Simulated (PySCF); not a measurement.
# C₃H₇NO: excited states, part 2 of 2

PySCF 2.14.0. Atoms count from 0. The steps go on from the part before.

## Step 5: Excited states: TDA HCTH407/STO-3G

The job: settings as JSON, then the geometry in Å.

```
{"job": {"kind": "states", "xc": "HCTH407", "basis": "STO-3G", "tda": true, "soc": true, "nstates": 8, "ntriplets": 4, "nquad": 4, "frozen_core": false, "scf": {"aux": "def2-qzvpp-jkfit"}}, "charge": 0, "multiplicity": 1}
C     -1.800370     0.277139     0.019621
C     -0.396069    -0.299792     0.060167
O      0.526519     0.763587    -0.143290
C      1.836350     0.476005    -0.145870
N      2.448979    -0.602401     0.004266
H     -2.526828    -0.516032     0.171008
H     -1.918766     1.023734     0.800109
H     -1.981618     0.748794    -0.942299
H     -0.269056    -1.053617    -0.729295
H     -0.204613    -0.772065     1.033761
H      2.410851     1.382268    -0.311751
H      1.875820    -1.428307     0.157545
```

Level: TDA HCTH407/STO-3G excited states, vertical, gas phase, spin-orbit mean-field couplings.

Log:

```text
final grid: 93432 points
cycle   1  E = -245.2316406616  dE =  6.954e-01  |g| = 5.828e-01  |ddm| = 4.366e+00
cycle   2  E = -245.0551098705  dE =  1.765e-01  |g| = 9.708e-01  |ddm| = 1.851e+00
cycle   3  E = -245.3046653683  dE = -2.496e-01  |g| = 3.323e-01  |ddm| = 1.373e+00
cycle   4  E = -245.3383194160  dE = -3.365e-02  |g| = 4.406e-02  |ddm| = 4.742e-01
cycle   5  E = -245.3389339451  dE = -6.145e-04  |g| = 8.074e-03  |ddm| = 7.044e-02
cycle   6  E = -245.3389552529  dE = -2.131e-05  |g| = 2.212e-03  |ddm| = 1.370e-02
cycle   7  E = -245.3389567019  dE = -1.449e-06  |g| = 3.744e-04  |ddm| = 3.324e-03
cycle   8  E = -245.3389567475  dE = -4.558e-08  |g| = 6.597e-05  |ddm| = 5.945e-04
cycle   9  E = -245.3389567488  dE = -1.281e-09  |g| = 1.841e-05  |ddm| = 9.833e-05
cycle  10  E = -245.3389567489  dE = -1.205e-10  |g| = 1.204e-06  |ddm| = 2.966e-05
converged SCF energy = -245.3389567489

Singlet excitations
state   eV       nm        f     d(h-e)  d(exc)  Lambda  PR(NTO)  |dmu|/D   mu/D   main configurations
  1   6.5920   188.1   0.01205   0.456   1.857   0.529   1.005    0.822    2.554   H->L 0.98
  2   8.7632   141.5   0.07409   0.310   2.480   0.574   2.019    1.771    1.265   H-1->L 0.49, H->L+1 0.42
  3   9.0632   136.8   0.01112   1.209   2.315   0.464   1.050    3.040    5.736   H-2->L 0.96
  4   9.8963   125.3   0.20274   1.096   2.923   0.500   1.914    3.282    1.229   H->L+1 0.54, H-1->L 0.23, H-3->L 0.09
  5  10.2201   121.3   0.00901   1.289   2.464   0.404   1.069                     H-1->L+1 0.95
  6  11.1515   111.2   0.02136   2.478   3.544   0.544   1.257                     H-5->L 0.60, H-3->L 0.26, H->L+2 0.08
  7  11.4138   108.6   0.00000   2.219   3.184   0.355   1.018                     H-4->L 0.98
  8  11.9101   104.1   0.00465   3.406   3.969   0.181   1.083                     H-6->L 0.96

Triplet excitations (Tamm-Dancoff)
state   eV     d(h-e)  d(exc)  Lambda  PR(NTO)   main configurations
  1   5.3249   0.687   1.811   0.530   1.002   H->L 1.00
  2   5.4220   0.444   1.876   0.761   1.005   H-1->L 0.98
  3   8.4273   1.389   2.280   0.465   1.002   H-2->L 1.00
  4   8.7753   0.735   1.962   0.830   1.013   H-3->L 0.94
S1 - T1 = 1.2671 eV

Spin-orbit couplings |<S|Hso|T>| (cm-1)
             T1       T2       T3       T4
S0       29.741    0.120   24.485    0.037
S1        0.528   12.664   11.110   16.863
S2       14.323    0.163   20.789    0.346
S3       11.376   21.030    2.368   18.760
S4        7.607    0.423   15.574    0.588
S5        2.199    8.411    2.325    3.324
S6        1.223    0.169    3.359    0.177
S7        7.552   11.983   11.270    5.162
S8        0.267    6.522    3.600    2.434
T1 sublevels (cm-1): 0.000 0.028 0.129   radiative rates (1/s): 1.08 45.5 68.3
```

Run time: 5.9 s. Hardware: 1 thread of Arm Neoverse N1, shared host; peak memory 0.35 GiB.

From this job:

| quantity | value |
| --- | --- |
| S1 less T1 | 1.27 eV |

## Step 6: Excited states: TDA PBE0/6-311+G(2d,p)

Settings changed since step 5:

```diff
@@ -1,2 +1,2 @@
-{"job": {"kind": "states", "xc": "HCTH407", "basis": "STO-3G", "tda": true, "soc": true, "nstates": 8, "ntriplets": 4, "nquad": 4, "frozen_core": false, "scf": {"aux": "def2-qzvpp-jkfit"}}, "charge": 0, "multiplicity": 1}
+{"job": {"kind": "states", "xc": "PBE0", "basis": "6-311+G(2d,p)", "tda": true, "soc": true, "nstates": 4, "ntriplets": 4, "nquad": 4, "frozen_core": false}, "charge": 0, "multiplicity": 1}
 C     -1.800370     0.277139     0.019621
```

With the program's defaults for keys left out, this is: TDA PBE0/6-311+G(2d,p) excited states, vertical, gas phase, spin-orbit mean-field couplings.

Log:

```text
coarse grid: 9752 points
cycle   1  E = -248.2053307122  dE =  5.995e-01  |g| = 6.028e-01  |ddm| = 2.607e+00
cycle   2  E = -248.1429789009  dE =  6.235e-02  |g| = 8.394e-01  |ddm| = 1.437e+00
cycle   3  E = -248.2772177492  dE = -1.342e-01  |g| = 7.381e-02  |ddm| = 8.019e-01
cycle   4  E = -248.2780809973  dE = -8.632e-04  |g| = 3.982e-02  |ddm| = 7.986e-02
cycle   5  E = -248.2783819555  dE = -3.010e-04  |g| = 1.666e-02  |ddm| = 3.593e-02
cycle   6  E = -248.2784329890  dE = -5.103e-05  |g| = 3.423e-03  |ddm| = 1.233e-02
cycle   7  E = -248.2784352947  dE = -2.306e-06  |g| = 4.426e-04  |ddm| = 2.530e-03
final grid: 93432 points
cycle   8  E = -248.2768320374  dE = -5.525e-05  |g| = 1.159e-02  |ddm| = 6.979e-02
cycle   9  E = -248.2767947303  dE =  3.731e-05  |g| = 1.839e-02  |ddm| = 1.771e-02
cycle  10  E = -248.2768555651  dE = -6.083e-05  |g| = 2.843e-03  |ddm| = 1.126e-02
cycle  11  E = -248.2768573981  dE = -1.833e-06  |g| = 3.791e-04  |ddm| = 2.277e-03
cycle  12  E = -248.2768574185  dE = -2.037e-08  |g| = 2.122e-04  |ddm| = 4.345e-04
cycle  13  E = -248.2768574272  dE = -8.703e-09  |g| = 3.156e-05  |ddm| = 1.826e-04
cycle  14  E = -248.2768574274  dE = -1.804e-10  |g| = 1.093e-05  |ddm| = 2.809e-05
converged SCF energy = -248.2768574274

Singlet excitations
state   eV       nm        f     d(h-e)  d(exc)  Lambda  PR(NTO)  |dmu|/D   mu/D   main configurations
  1   6.5621   188.9   0.01117   0.734   2.152   0.491   1.011    1.632    2.659   H->L+1 0.95
  2   7.1019   174.6   0.02895   2.146   3.838   0.197   1.009    7.879    5.696   H->L 0.86, H->L+2 0.09
  3   7.1151   174.3   0.03320   1.836   3.776   0.260   1.006    6.992    4.995   H-1->L 0.94
  4   7.6572   161.9   0.00308   1.410   3.993   0.233   1.008    5.605    4.100   H-1->L+2 0.79, H-1->L+3 0.16

Triplet excitations (Tamm-Dancoff)
state   eV     d(h-e)  d(exc)  Lambda  PR(NTO)   main configurations
  1   5.4079   0.294   1.979   0.691   1.009   H-1->L+1 0.86
  2   5.6947   0.766   2.062   0.487   1.005   H->L+1 0.93
  3   6.9447   1.954   3.548   0.203   1.003   H->L 0.73, H->L+2 0.18
  4   6.9870   1.700   3.628   0.260   1.013   H-1->L 0.89
S1 - T1 = 1.1541 eV

Spin-orbit couplings |<S|Hso|T>| (cm-1)
             T1       T2       T3       T4
S0        0.311   35.326    4.981   10.152
S1       13.203    0.236    3.140    0.063
S2        0.107    2.613    0.337   10.916
S3        2.085    0.042   10.714    0.146
S4        1.663    0.304    3.059    0.456
T1 sublevels (cm-1): 0.000 0.001 0.052   radiative rates (1/s): 9.13 0.0102 21.2
```

It took 26 s on 1 thread of Arm Neoverse N1, shared host; peak memory 0.66 GiB.

From this job:

| quantity | value |
| --- | --- |
| S1 less T1 | 1.15 eV |

## Step 7: Excited states: TDA PBE0/3-21G

Settings changed since step 6:

```diff
@@ -1,2 +1,2 @@
-{"job": {"kind": "states", "xc": "PBE0", "basis": "6-311+G(2d,p)", "tda": true, "soc": true, "nstates": 4, "ntriplets": 4, "nquad": 4, "frozen_core": false}, "charge": 0, "multiplicity": 1}
+{"job": {"kind": "states", "xc": "PBE0", "basis": "3-21G", "tda": true, "soc": true, "nstates": 8, "ntriplets": 4, "nquad": 4, "scf": {"guess": "huckel"}}, "charge": 0, "multiplicity": 1}
 C     -1.800370     0.277139     0.019621
```

Level: TDA PBE0/3-21G excited states, vertical, gas phase, spin-orbit mean-field couplings.

Log:

```text
final grid: 93432 points
cycle   1  E = -244.0345884329  dE = -7.638e-02  |g| = 3.577e+00  |ddm| = 5.644e+00
cycle   2  E = -240.7877789831  dE =  3.247e+00  |g| = 4.189e+00  |ddm| = 8.680e+00
cycle   3  E = -246.4771380907  dE = -5.689e+00  |g| = 1.098e+00  |ddm| = 7.836e+00
cycle   4  E = -246.6951793020  dE = -2.180e-01  |g| = 8.114e-01  |ddm| = 2.097e+00
cycle   5  E = -246.8113938964  dE = -1.162e-01  |g| = 2.540e-01  |ddm| = 8.270e-01
cycle   6  E = -246.8240560146  dE = -1.266e-02  |g| = 6.246e-02  |ddm| = 2.776e-01
cycle   7  E = -246.8250078120  dE = -9.518e-04  |g| = 1.407e-02  |ddm| = 6.960e-02
cycle   8  E = -246.8250531295  dE = -4.532e-05  |g| = 3.656e-03  |ddm| = 1.531e-02
cycle   9  E = -246.8250559503  dE = -2.821e-06  |g| = 3.717e-04  |ddm| = 4.587e-03
cycle  10  E = -246.8250559948  dE = -4.443e-08  |g| = 1.311e-04  |ddm| = 6.385e-04
cycle  11  E = -246.8250559991  dE = -4.307e-09  |g| = 3.733e-05  |ddm| = 1.547e-04
cycle  12  E = -246.8250559994  dE = -3.145e-10  |g| = 8.479e-06  |ddm| = 3.525e-05
converged SCF energy = -246.8250559994

Singlet excitations
state   eV       nm        f     d(h-e)  d(exc)  Lambda  PR(NTO)  |dmu|/D   mu/D   main configurations
  1   6.5714   188.7   0.02076   0.647   1.951   0.537   1.005    1.316    2.546   H->L 0.99
  2   8.5468   145.1   0.11242   0.250   2.472   0.679   1.627    0.220    3.044   H-1->L 0.69, H->L+1 0.13
  3   9.0361   137.2   0.09751   1.342   2.737   0.390   1.171    4.289    1.808   H->L+1 0.73, H->L+3 0.09
  4   9.1973   134.8   0.01101   0.822   2.700   0.401   1.628    2.455    2.083   H-1->L+1 0.70, H-2->L 0.24
  5   9.2574   133.9   0.02062   0.952   2.544   0.419   1.653                     H-2->L 0.71, H-1->L+1 0.24
  6   9.9339   124.8   0.03280   2.550   3.902   0.389   1.174                     H->L+2 0.71, H->L+1 0.11
  7   9.9448   124.7   0.00077   1.050   2.624   0.435   1.061                     H-1->L+3 0.93
  8  10.0866   122.9   0.09389   1.770   3.322   0.425   1.274                     H->L+3 0.68, H->L+2 0.14, H-3->L 0.08

Triplet excitations (Tamm-Dancoff)
state   eV     d(h-e)  d(exc)  Lambda  PR(NTO)   main configurations
  1   5.4113   0.759   1.923   0.537   1.003   H->L 0.99
  2   5.4736   0.239   1.894   0.773   1.005   H-1->L 0.93
  3   8.2716   1.294   2.490   0.360   1.005   H->L+1 0.65, H->L+2 0.22
  4   8.7710   1.227   2.357   0.424   1.007   H-2->L 0.94
S1 - T1 = 1.1601 eV

Spin-orbit couplings |<S|Hso|T>| (cm-1)
             T1       T2       T3       T4
S0       30.884    0.203   11.354   32.876
S1        0.180   11.275    8.160   16.790
S2       11.155    0.036    1.242   24.231
S3        2.594    0.062    2.108    6.425
S4        8.190   11.862    7.109    0.903
S5       13.525   13.353    4.835    1.218
S6        6.594    0.080    0.614    5.782
S7        2.388    4.543    2.307    2.585
S8        6.797    0.202    1.503    5.898
T1 sublevels (cm-1): 0.000 0.009 0.217   radiative rates (1/s): 2.1 23.1 167
```

It took 7.2 s on 1 thread of Arm Neoverse N1, shared host; peak memory 0.43 GiB.

Key values:

| quantity | value |
| --- | --- |
| S1 less T1 | 1.16 eV |

## Step 8: Outcome

What follows sums up all 2 parts.

| quantity | value |
| --- | --- |
| S1 less T1 (step 2, TDA PBE0/def2-SVP) | 1.18 eV |
| surface potential, least and greatest | -1.98 V and 1.40 V |
| S1 less T1 (step 3, TDA PBE0/6-311+G(2d,p)) | 1.15 eV |
| S1 less T1 (step 4, TDA mPW1PW91/def2-SVP) | 1.20 eV |
| S1 less T1 (step 5, TDA HCTH407/STO-3G) | 1.27 eV |
| S1 less T1 (step 6, TDA PBE0/6-311+G(2d,p)) | 1.15 eV |
| S1 less T1 (step 7, TDA PBE0/3-21G) | 1.16 eV |

In words: In step 2, the number of triplets below S1 is 2, and the largest singlet-triplet spin-orbit coupling is S0–T2, 34.11 cm⁻¹. In steps 3, 6, the number of triplets below S1 is 2, and the largest singlet-triplet spin-orbit coupling is S0–T2, 35.33 cm⁻¹. In step 4, the number of triplets below S1 is 2, and the largest singlet-triplet spin-orbit coupling is S0–T2, 34.16 cm⁻¹. In step 5, the number of triplets below S1 is 2, and the largest singlet-triplet spin-orbit coupling is S0–T1, 29.74 cm⁻¹. In step 7, the number of triplets below S1 is 2, and the largest singlet-triplet spin-orbit coupling is S0–T4, 32.88 cm⁻¹. The orbital labels of the leading configurations differ from run to run, so check that S1 and T1 are the same states before comparing rows.
